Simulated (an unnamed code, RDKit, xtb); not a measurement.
**Isomers of C4H7OP, a sample narrowed down**

Which of a sample of isomers of C4H7OP is the most stable in the gas at 298.15 K, and what are its properties? The sample is small against all isomers, and the most stable one of this formula need not be in it.

Plan: many cheap relaxations first (GFN2-xTB), then density-functional screening, relaxation at B3LYP-D3(BJ)/def2-SVP, vibrations (at GFN2-xTB) and a final energy. The numbers are computed, not measured.

### 1 Drawing up candidates

Isomers were taken from a list of plausible structures; this is a sample, not all of them. That gives 14 candidates.

```csv
label,SMILES,spin
c006,COC1=C(C)[P@H]1,singlet
c013,C=PCC(C)=O,singlet
c098,C#CP(C)(C)=O,singlet
c195,O=[P@@H]1C=CCC1,singlet
c560,CC1=C[P@]1(C)=O,singlet
c568,C=C[P@H]C(C)=O,singlet
c636,O=[PH]1CC=CC1,singlet
c639,CCC1=C[P@@H]1=O,singlet
c662,C#CC[P@H](C)=O,singlet
c676,COCCC#P,singlet
c773,CC#C[P@H](C)=O,singlet
c896,C=C[PH](=O)C=C,singlet
c906,CO[C@H](C)C#P,singlet
c961,CCP1(=O)C=C1,singlet
```

Candidates are built by distance geometry, with a force field where one applies, in up to four conformers (letters a to d).

### 2 Cheap relaxation of all starts

All 28 starts are relaxed the same way. One of them, c896a (taken from a list of plausible isomers, embedded by distance geometry and MMFF94), in full:

start.xyz

```xyz
13
c896a
C     -1.435127     0.845705     0.583406
C     -1.307240     0.903653    -0.720873
C      0.838819     1.233250    -2.219256
C      0.849373     0.740244    -3.504189
O     -0.169696     3.387460    -0.831576
P     -0.497956     2.234895    -1.572196
H     -1.945216    -0.007483     1.078812
H     -1.016553     1.638459     1.245020
H     -1.748527     0.115950    -1.328104
H     -1.326272     2.449368    -2.698419
H      1.682289     1.100031    -1.611766
H      0.053215     0.927747    -4.191035
H      1.709782     0.140749    -3.854603
```

Launch:

```console
$ xtb start.xyz --gfn 2 --opt
```

The program printed, cut to the lines that bear on the results:

```text
* xtb version 6.7.1
[...]
          :  # basis functions                  37          :
[...]
          :  # electrons                        34          :
[...]
          :  Hamiltonian                  GFN2-xTB          :
[...]
          :  net charge                          0          :
          :  unpaired electrons                  0          :
[...]
   *** convergence criteria satisfied after 12 iterations ***
[...]
   *** GEOMETRY OPTIMIZATION CONVERGED AFTER 14 ITERATIONS ***
[...]
   *** convergence criteria satisfied after 3 iterations ***
[...]
         ::                     SUMMARY                     ::
         :::::::::::::::::::::::::::::::::::::::::::::::::::::
         :: total energy             -18.686028595592 Eh    ::
         :: gradient norm              0.000822785222 Eh/a0 ::
         :: HOMO-LUMO gap              4.137453108955 eV    ::
         ::.................................................::
         :: SCC energy               -18.963111206711 Eh    ::
         :: -> isotropic ES            0.028891995661 Eh    ::
         :: -> anisotropic ES          0.002739710440 Eh    ::
         :: -> anisotropic XC          0.013239818402 Eh    ::
         :: -> dispersion             -0.008850712093 Eh    ::
         :: repulsion energy           0.277082611119 Eh    ::
         :: add. restraining           0.000000000000 Eh    ::
         :: total charge              -0.000000000000 e     ::
         :::::::::::::::::::::::::::::::::::::::::::::::::::::
[...]
        17        2.0000           -0.4175341             -11.3617 (HOMO)
        18                         -0.2654855              -7.2242 (LUMO)
[...]
     #   Z          covCN         q      C6AA      α(0)
     1   6 C        2.975    -0.059    29.459     8.903
     2   6 C        2.833    -0.029    28.705     8.780
     3   6 C        2.833    -0.022    28.547     8.756
     4   6 C        2.918    -0.068    29.682     8.934
     5   8 O        0.808    -0.329    20.329     6.044
     6  15 P        3.869     0.071   157.117    22.516
     7   1 H        0.926     0.056     2.245     2.343
     8   1 H        0.926     0.084     1.936     2.176
     9   1 H        0.926     0.057     2.239     2.340
    10   1 H        0.977     0.051     2.298     2.369
    11   1 H        0.926     0.068     2.105     2.269
    12   1 H        0.926     0.061     2.189     2.314
    13   1 H        0.926     0.058     2.223     2.332
[...]
     #   Z sym  total        # sym  WBO       # sym  WBO       # sym  WBO
 ---------------------------------------------------------------------------
     1   6 C    3.983 --     2 C    1.933     7 H    0.972     8 H    0.961
     2   6 C    3.991 --     1 C    1.933     6 P    0.981     9 H    0.951
     3   6 C    3.990 --     4 C    1.954     6 P    0.977    11 H    0.939
     4   6 C    3.988 --     3 C    1.954    13 H    0.971    12 H    0.970
     5   8 O    2.314 --     6 P    2.137
     6  15 P    5.192 --     5 O    2.137     2 C    0.981     3 C    0.977
                            10 H    0.876
     7   1 H    0.996 --     1 C    0.972
     8   1 H    0.993 --     1 C    0.961
     9   1 H    0.997 --     2 C    0.951
    10   1 H    0.997 --     6 P    0.876
    11   1 H    0.995 --     3 C    0.939
    12   1 H    0.996 --     4 C    0.970
[...]
molecular dipole:
                 x           y           z       tot (Debye)
 q only:       -0.230      -1.196      -0.488
   full:       -0.295      -1.442      -0.680       4.120
molecular quadrupole (traceless):
[...]
          | TOTAL ENERGY              -18.686028595592 Eh   |
          | GRADIENT NORM               0.000822785222 Eh/α |
          | HOMO-LUMO GAP               4.137453108955 eV   |
           -------------------------------------------------
[...]
```

### 3 Distinct minima at GFN2-xTB

28 of the 28 relaxations converged; 3 ended on a minimum already found. 25 distinct structures remain, the lowest 22 here:

```
label  start     SMILES after     spin  energy (kcal/mol)
c636a  drawn    O=[PH]1CC=CC1  singlet                0.0
c195a  drawn  O=[P@@H]1C=CCC1  singlet                1.7
c773a  drawn   CC#C[P@H](C)=O  singlet               27.4
c662a  drawn   C#CC[P@H](C)=O  singlet               31.2
c662c  drawn   C#CC[P@H](C)=O  singlet               32.0
c662b  drawn   C#CC[P@H](C)=O  singlet               32.4
c098a  drawn     C#CP(C)(C)=O  singlet               34.4
c896a  drawn   C=C[PH](=O)C=C  singlet               34.9
c896b  drawn   C=C[PH](=O)C=C  singlet               36.3
c013b  drawn       C=PCC(C)=O  singlet               51.4
c560a  drawn  CC1=C[P@]1(C)=O  singlet               51.4
c013c  drawn       C=PCC(C)=O  singlet               53.1
c639b  drawn  CCC1=C[P@@H]1=O  singlet               54.3
c568b  drawn   C=C[P@H]C(C)=O  singlet               54.4
c639a  drawn  CCC1=C[P@@H]1=O  singlet               54.4
c568c  drawn   C=C[P@H]C(C)=O  singlet               55.0
c568a  drawn   C=C[P@H]C(C)=O  singlet               56.0
c961c  drawn     CCP1(=O)C=C1  singlet               58.3
c961a  drawn     CCP1(=O)C=C1  singlet               58.7
c676b  drawn          COCCC#P  singlet               63.0
c676a  drawn          COCCC#P  singlet               63.5
c906a  drawn    CO[C@H](C)C#P  singlet               63.6
```

### 4 Screening with a density functional

A choice of the minima (the low ones first, few conformers of a pattern, up to a cap) and the lowest that fell apart get a single point at r2SCAN-D4/def2-SVP on the tight-binding geometry, and one at HF/STO-3G for comparison. The lowest singlets are also tried as triplets at the same geometry (label ending in t). The first, c636a:

input.yaml

```yaml
crystal:
  periodic: [false, false, false]
  atoms:
    - {symbol: C, position_ang: [-1.506961, 1.038202, -0.852500]}
    - {symbol: C, position_ang: [-1.411388, 1.143067, -2.342877]}
    - {symbol: C, position_ang: [-0.226932, 1.448667, -2.849919]}
    - {symbol: C, position_ang: [0.894932, 1.657798, -1.880975]}
    - {symbol: O, position_ang: [0.669304, 1.412850, 0.950177]}
    - {symbol: P, position_ang: [0.252327, 0.877673, -0.345993]}
    - {symbol: H, position_ang: [0.527109, -0.480052, -0.522009]}
    - {symbol: H, position_ang: [-1.909522, 1.955072, -0.407945]}
    - {symbol: H, position_ang: [-2.130570, 0.205585, -0.523500]}
    - {symbol: H, position_ang: [-2.292684, 0.983007, -2.943555]}
    - {symbol: H, position_ang: [-0.044236, 1.564419, -3.906265]}
    - {symbol: H, position_ang: [1.061733, 2.721719, -1.680661]}
    - {symbol: H, position_ang: [1.838267, 1.229866, -2.222544]}
basis:
  gaussian:
    orbitals: def2-SVP
hamiltonian:
  xc: r2scan
  dispersion: d4
scf:
  lower_state_search: off
```

Launch:

```console
$ dft run input.yaml --threads 2 --pin off --max-ram 4350MiB --events-out events.jsonl --progress --plain --runs-dir runs
```

The program printed, cut to the lines that bear on the results:

```text
Warning: RAYON_NUM_THREADS=2 ignored (pool sized by the plan → 2); use --threads N
Functional definition: r2SCAN
  name "r2SCAN"
[...]
1388 factors; their error is unknown
[...]
mean field -15585.72891839 eV, -572.7649733643 hartree, gradient 8.5e-6 eV, S^2 0.000000; 0 other end points of the search recorded, 0 dependent functions left out
reference -15585.72892815 eV, -572.7649737229 hartree; 27, 27 occupied and 96, 96 virtual orbitals, 1388 factors
Total energy: -15585.81344304 eV, -572.7680795878 hartree
Checks for a lower state left out: stability, starts, cluster_reference, orbital_swaps, neighbouring_geometries, increment
```

Run time: 1.9 s. Hardware: 2 threads of Intel Xeon at 2.70GHz, shared host.

Relative energies in kcal/mol, each column from its lowest structure that stays in one piece:

```
 label           SMILES     spin  GFN2-xTB  HF/STO-3G  r2SCAN-D4/def2-SVP
 c636a    O=[PH]1CC=CC1  singlet       0.0        0.0                 0.0
 c195a  O=[P@@H]1C=CCC1  singlet       1.7        1.7                 1.2
 c773a   CC#C[P@H](C)=O  singlet      27.4       37.5                27.9
 c662a   C#CC[P@H](C)=O  singlet      31.2       44.3                32.9
c195at  O=[P@@H]1C=CCC1  triplet         –          –                95.7
c636at    O=[PH]1CC=CC1  triplet         –          –                96.0
c773at   CC#C[P@H](C)=O  triplet         –          –               142.8
```

### 5 Third filter: density-functional geometries

3 candidates are relaxed at B3LYP-D3(BJ)/def2-SVP (chosen among the lowest in one piece). The first, c636a:

input.yaml, as its differences from that of step 4:

```diff
@@ -1 +1,4 @@
+basis:
+  gaussian:
+    orbitals: def2-SVP
 crystal:
@@ -16,9 +19,8 @@
     - {symbol: H, position_ang: [1.838267, 1.229866, -2.222544]}
-basis:
-  gaussian:
-    orbitals: def2-SVP
 hamiltonian:
-  xc: r2scan
-  dispersion: d4
+  xc: {name: B3LYP}
+  dispersion: d3bj
 scf:
-  lower_state_search: off
+  lower_state_search: "off"
+relax:
+  f_tol: 0.006
```

Launch:

```console
$ dft run input.yaml --threads 2 --pin off --max-ram 4350MiB --events-out events.jsonl --progress --plain --runs-dir runs
```

The program printed, cut to the lines that bear on the results:

```text
Warning: RAYON_NUM_THREADS=2 ignored (pool sized by the plan → 2); use --threads N
[...]
Functional definition: B3LYP
  name "B3LYP"
[...]
1363 factors; integrals over basis functions are off by at most 3.9e-4 eV
[...]
mean field -15590.43799445 eV, -572.9380287176 hartree, gradient 2.7e-6 eV, S^2 0.000000; 0 other end points of the search recorded, 0 dependent functions left out
[...]
reference -15590.43823124 eV, -572.9380374197 hartree; 27, 27 occupied and 96, 96 virtual orbitals, 1363 factors
relax step   1: F+E_penalty+E_count = -15591.05029613 eV  Δ(F+E_penalty+E_count) = +0.000e0 eV  max|allowed force component| = 2.012e0 eV/Å  Δτ_max = 0.0000 Å  (15 SCF iters, accepted)
[...]
relax step   3: F+E_penalty+E_count = -15591.15195629 eV  Δ(F+E_penalty+E_count) = -1.408e-2 eV  max|allowed force component| = 6.233e-2 eV/Å  Δτ_max = 0.0214 Å  (21 SCF iters, accepted)
[...]
Atom 4 at     0.694294     1.402105     1.002342 Å, force     0.001242    -0.000164     0.002166 eV/Å
Atom 5 at     0.255250     0.888940    -0.332377 Å, force    -0.002723     0.003024    -0.001988 eV/Å
Atom 6 at     0.504960    -0.496826    -0.583916 Å, force     0.001176    -0.000960     0.000096 eV/Å
Atom 7 at    -1.918714     1.970654    -0.389054 Å, force     0.001206     0.001045     0.000101 eV/Å
Atom 8 at    -2.133917     0.209672    -0.487437 Å, force    -0.001318    -0.001107    -0.001421 eV/Å
Atom 9 at    -2.300704     0.955683    -2.979058 Å, force    -0.001142    -0.000935     0.001838 eV/Å
Atom 10 at    -0.052028     1.536120    -3.941943 Å, force     0.002270     0.000037     0.000435 eV/Å
Atom 11 at     1.074106     2.743185    -1.670575 Å, force    -0.001230     0.000382     0.001224 eV/Å
Atom 12 at     1.863048     1.241399    -2.199011 Å, force     0.000528    -0.000661    -0.002076 eV/Å
Dipole moment:    -0.281924    -0.145173    -0.746045 e Å
Checks for a lower state left out: stability, starts, cluster_reference, orbital_swaps, neighbouring_geometries, increment
```

Run time: 32 s. Hardware: 2 threads of Intel Xeon at 2.70GHz, shared host.

Energy change by step (eV): 0.0000, -0.0876, -0.1017, -0.1022, -0.1025, -0.1026, -0.1026, -0.1026, -0.1026.

After the run. Bond lengths: C1–C2 1.508 Å, C2–C3 1.344 Å, C3–C4 1.508 Å, C1–P6 1.854 Å, C4–P6 1.854 Å, O5–P6 1.496 Å, P6–H7 1.430 Å, C1–H8 1.105 Å, C1–H9 1.101 Å, C2–H10 1.094 Å, C3–H11 1.094 Å, C4–H12 1.105 Å, C4–H13 1.101 Å. Some angles: C1–C2–C3 116.8°, C2–C1–P6 102.9°, C2–C3–C4 116.8°, C3–C4–P6 102.9°, C1–P6–C4 93.7°, C1–P6–O5 120.0°, C4–P6–O5 120.0°, C1–C2–H10 120.8°, C3–C2–H10 122.3°, C2–C1–H8 112.8°.

### 6 Ranking at B3LYP-D3(BJ)/def2-SVP

```
label     spin  r2SCAN-D4/def2-SVP (kcal/mol)  B3LYP-D3(BJ)/def2-SVP, relaxed (kcal/mol)  time
c636a  singlet                            0.0                                        0.0  32 s
c195a  singlet                            1.2                                        1.2  36 s
c773a  singlet                           27.9                                       26.3  23 s
```

c636a: Bond lengths: C1–C2 1.508 Å, C2–C3 1.344 Å, C3–C4 1.508 Å, C1–P6 1.854 Å, C4–P6 1.854 Å, O5–P6 1.496 Å, P6–H7 1.430 Å, C1–H8 1.105 Å, C1–H9 1.101 Å, C2–H10 1.094 Å, C3–H11 1.094 Å, C4–H12 1.105 Å, C4–H13 1.101 Å. Some angles: C1–C2–C3 116.8°, C2–C1–P6 102.9°, C2–C3–C4 116.8°, C3–C4–P6 102.9°, C1–P6–C4 93.7°, C1–P6–O5 120.0°, C4–P6–O5 120.0°, C1–C2–H10 120.8°, C3–C2–H10 122.3°, C2–C1–H8 112.8°.

c195a: Bond lengths: C1–C2 1.340 Å, C2–C3 1.513 Å, C3–C4 1.543 Å, C1–P6 1.818 Å, C4–P6 1.850 Å, O5–P6 1.497 Å, P6–H7 1.432 Å, C1–H8 1.092 Å, C2–H9 1.096 Å, C3–H10 1.103 Å, C3–H11 1.105 Å, C4–H12 1.099 Å, C4–H13 1.102 Å. Some angles: C1–C2–C3 117.9°, C2–C1–P6 111.6°, C2–C3–C4 108.5°, C3–C4–P6 107.3°, C1–P6–C4 92.7°, C1–P6–O5 120.1°, C4–P6–O5 118.3°, C1–C2–H9 122.8°, C3–C2–H9 119.3°, C2–C1–H8 124.5°.

c773a: Bond lengths: C1–C2 1.455 Å, C2–C3 1.217 Å, C3–P6 1.773 Å, C4–P6 1.821 Å, O5–P6 1.495 Å, C1–H7 1.102 Å, C1–H8 1.102 Å, C1–H9 1.102 Å, P6–H10 1.427 Å, C4–H11 1.100 Å, C4–H12 1.100 Å, C4–H13 1.100 Å. Some angles: C1–C2–C3 180.0°, C2–C3–P6 176.2°, C3–P6–C4 103.7°, C3–P6–O5 115.9°, C4–P6–O5 115.5°, C2–C1–H7 110.8°, C2–C1–H8 111.1°, C2–C1–H9 110.9°, C3–P6–H10 101.3°, C4–P6–H10 102.9°.

### 7 Harmonic analysis of the finalists

The lowest few in one piece go on as finalists. In this search the thermal terms come from GFN2-xTB at its own nearest minimum. The first, c636a:

start.xyz

```xyz
13
c636a
C     -1.518512     1.048423    -0.847935
C     -1.424349     1.137718    -2.350609
C     -0.222480     1.447958    -2.865253
C      0.900426     1.672841    -1.883741
O      0.694294     1.402105     1.002342
P      0.255250     0.888940    -0.332377
H      0.504960    -0.496826    -0.583916
H     -1.918714     1.970654    -0.389054
H     -2.133917     0.209672    -0.487437
H     -2.300704     0.955683    -2.979058
H     -0.052028     1.536120    -3.941943
H      1.074106     2.743185    -1.670575
H      1.863048     1.241399    -2.199011
```

Launch:

```console
$ xtb start.xyz --gfn 2 --ohess tight
```

The program printed, cut to the lines that bear on the results:

```text
* xtb version 6.7.1
[...]
          :  # basis functions                  37          :
[...]
          :  # electrons                        34          :
[...]
          :  Hamiltonian                  GFN2-xTB          :
[...]
          :  net charge                          0          :
          :  unpaired electrons                  0          :
[...]
   *** convergence criteria satisfied after 11 iterations ***
[...]
   *** GEOMETRY OPTIMIZATION CONVERGED AFTER 7 ITERATIONS ***
[...]
   *** convergence criteria satisfied after 3 iterations ***
[...]
         ::                     SUMMARY                     ::
         :::::::::::::::::::::::::::::::::::::::::::::::::::::
         :: total energy             -18.741627431907 Eh    ::
         :: gradient norm              0.000248073260 Eh/a0 ::
         :: HOMO-LUMO gap              5.020405058262 eV    ::
         ::.................................................::
         :: SCC energy               -18.988277892931 Eh    ::
         :: -> isotropic ES            0.030411090377 Eh    ::
         :: -> anisotropic ES          0.003808372448 Eh    ::
         :: -> anisotropic XC          0.009844487927 Eh    ::
         :: -> dispersion             -0.009251493543 Eh    ::
         :: repulsion energy           0.246650461024 Eh    ::
         :: add. restraining           0.000000000000 Eh    ::
         :: total charge               0.000000000000 e     ::
         :::::::::::::::::::::::::::::::::::::::::::::::::::::
[...]
        17        2.0000           -0.4125448             -11.2259 (HOMO)
        18                         -0.2280484              -6.2055 (LUMO)
[...]
molecular dipole:
                 x           y           z       tot (Debye)
 q only:       -0.489      -0.168      -1.243
   full:       -0.585      -0.258      -1.521       4.192
molecular quadrupole (traceless):
[...]
          | TOTAL ENERGY              -18.741627431907 Eh   |
          | TOTAL ENTHALPY            -18.635175173513 Eh   |
          | TOTAL FREE ENERGY         -18.672012118891 Eh   |
          | GRADIENT NORM               0.000248001897 Eh/α |
[...]
```

### 8 Zero-point energy and free-energy terms

As xtb prints them, at 298.15 K, with its own treatment of low modes:

```csv
label,SMILES,spin,lowest mode (cm⁻¹),zero-point (kcal/mol),G − E (kcal/mol)
c636a,O=[PH]1CC=CC1,singlet,88,62.4,43.7
c195a,O=[P@@H]1C=CCC1,singlet,103,62.9,44.2
c773a,CC#C[P@H](C)=O,singlet,8,60.4,39.3
```

### 9 Last filter: a higher level

Single points at CCSD(T)/def2-SVP + MP2/def2-TZVPP - MP2/def2-SVP on the refined geometries decide the order.

c636a, CCSD(T)/def2-SVP:

input.yaml

```yaml
crystal:
  periodic: [false, false, false]
  atoms:
    - symbol: C
      position_ang: [-1.518512, 1.048423, -0.847935]
    - symbol: C
      position_ang: [-1.424349, 1.137718, -2.350609]
    - symbol: C
      position_ang: [-0.222480, 1.447958, -2.865253]
    - symbol: C
      position_ang: [0.900426, 1.672841, -1.883741]
    - symbol: O
      position_ang: [0.694294, 1.402105, 1.002342]
    - symbol: P
      position_ang: [0.255250, 0.888940, -0.332377]
    - symbol: H
      position_ang: [0.504960, -0.496826, -0.583916]
    - symbol: H
      position_ang: [-1.918714, 1.970654, -0.389054]
    - symbol: H
      position_ang: [-2.133917, 0.209672, -0.487437]
    - symbol: H
      position_ang: [-2.300704, 0.955683, -2.979058]
    - symbol: H
      position_ang: [-0.052028, 1.536120, -3.941943]
    - symbol: H
      position_ang: [1.074106, 2.743185, -1.670575]
    - symbol: H
      position_ang: [1.863048, 1.241399, -2.199011]
basis:
  gaussian:
    orbitals: def2-SVP
correlation:
  method: ccsd_t
  frozen_orbitals: {O: 1, P: 5, C: 1, H: 0}
```

Launch:

```console
$ dft run input.yaml --threads 2 --pin off --max-ram 4350MiB --events-out events.jsonl --progress --plain --runs-dir runs
```

The program printed, cut to the lines that bear on the results:

```text
Warning: RAYON_NUM_THREADS=2 ignored (pool sized by the plan → 2); use --threads N
Functional definition: HF
  name "HF"
[...]
1237 factors; integrals over basis functions are off by at most 1.3e-3 eV
[...]
mean field -15533.71905176 eV, -570.8536460194 hartree, gradient 9.9e-7 eV, S^2 0.000000; 0 other end points of the search recorded, 0 dependent functions left out
10 core orbitals not correlated: weight in the atoms' cores, before any rotation towards them, 1.000 or more for the frozen orbitals, at most 0.000 for the correlated occupied ones
reference -15533.71905176 eV, -570.8536460194 hartree; 17, 17 occupied and 96, 96 virtual orbitals, 1237 factors
second order -23.01174335 eV of doubles, -0.00000000 eV of singles
cycle   1  -23.57517919 eV  change   -5.6e-1 eV  update   1.2e-1
[...]
cycle  10  -24.39975313 eV  change   -1.1e-5 eV  update   1.8e-5
perturbative correction -0.87151987 eV, -0.0320277645 hartree
Total energy: -15558.99032476 eV, -571.7823481726 hartree
```

Wall time 20 s (2 threads of Intel Xeon at 2.70GHz, shared host); peak memory 0.76 GiB.

(Continued in part 2 of 2.)
